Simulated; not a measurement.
Job for the program: R-B3LYP/def2-TZVPP on C2H7N (SMILES CCN), a point of a torsion scan.

Input:
```yaml
crystal:
  periodic: [false, false, false]
  atoms:
    - {symbol: C, position_ang: [1.03351320, 0.44582139, -0.00104388]}
    - {symbol: C, position_ang: [-0.09445747, -0.56745244, -0.18513411]}
    - {symbol: N, position_ang: [-1.38312263, 0.10760757, -0.09401350]}
    - {symbol: H, position_ang: [2.00016129, -0.04090500, -0.10337073]}
    - {symbol: H, position_ang: [0.94610149, 1.22904219, -0.74794773]}
    - {symbol: H, position_ang: [0.97135956, 0.90260437, 0.98340929]}
    - {symbol: H, position_ang: [0.01271263, -1.37555398, 0.55317851]}
    - {symbol: H, position_ang: [-0.00006058, -1.01507117, -1.17850632]}
    - {symbol: H, position_ang: [-2.04771168, -0.24552374, -0.76829797]}
    - {symbol: H, position_ang: [-1.77998937, 0.04227176, 0.83353184]}
basis:
  gaussian:
    orbitals: def2-TZVPP
hamiltonian:
  xc: {name: B3LYP}
scf: {lower_state_search: off}
```

It printed:

```
WARN dft: RAYON_NUM_THREADS=2 ignored (pool sized by the plan → 2); use --threads N
Functional definition: B3LYP
these checks for a lower state are left out or cut short: stability, starts, cluster_reference, orbital_swaps, neighbouring_geometries, increment
integrals: 0.07 GiB planned
928 factors; their error is unknown
mean field: 0.80 GiB planned
mean field evaluation 1: about -3668.9749 eV, gradient 7.1e1 eV
mean field evaluation 2: about -3656.5734 eV, gradient 1.0e2 eV
mean field evaluation 4: about -3679.8618 eV, gradient 5.4e0 eV
mean field evaluation 8: about -3679.9232 eV, gradient 7.6e-2 eV
mean field evaluation 16: about -3679.9077 eV, gradient 1.6e-5 eV
mean field -3679.90767726 eV, -135.2341128082 hartree, gradient 1.6e-6 eV, S^2 0.000000; 0 other end points of the search recorded, 0 dependent functions left out
reference -3679.90792183 eV, -135.2341217962 hartree; 13, 13 occupied and 178, 178 virtual orbitals, 928 factors
Total energy: -3679.90792183 eV, -135.2341217962 hartree
Checks for a lower state left out: stability, starts, cluster_reference, orbital_swaps, neighbouring_geometries, increment
```

The run converged.

Cost: about 1.8 core-seconds (a rough figure).
